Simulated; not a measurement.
Input:
A basis named .json is the Basis Set Exchange file of that set.

Input:
```yaml
crystal:
  periodic: [false, false, false]
  atoms:
    - {symbol: N, position_ang: [-0.00181269, 0.00359022, 1.22722463]}
    - {symbol: C, position_ang: [0.00162323, 1.08102868, 0.39732440]}
    - {symbol: C, position_ang: [-0.00280630, -1.07868549, 0.40363605]}
    - {symbol: C, position_ang: [0.00285416, 0.70543113, -0.95100856]}
    - {symbol: C, position_ang: [-0.00005088, -0.71098333, -0.94686916]}
    - {symbol: H, position_ang: [0.00308933, 2.08907821, 0.79989107]}
    - {symbol: H, position_ang: [-0.00547032, -2.08436240, 0.81208774]}
    - {symbol: H, position_ang: [0.00547332, 1.35944646, -1.81451217]}
    - {symbol: H, position_ang: [-0.00012480, -1.37003976, -1.80653539]}
basis:
  gaussian:
    orbitals: cc-pVQZ
    fitting: {mean_field: def2-universal-jkfit, correlation: cc-pVQZ-RIFIT.json}
total_charge: -1
magnetization: {spin_polarized: false}
correlation: {method: mp2, electrons: outside_noble_gas}
```

**Question.** Predict the final energy.

**Answer.** -209.21674 Eh (RI-MP2/cc-pVQZ). The basis has 395 functions.

It need not be the lowest isomer of its formula. Whether it binds its extra electron was not tested at this geometry.
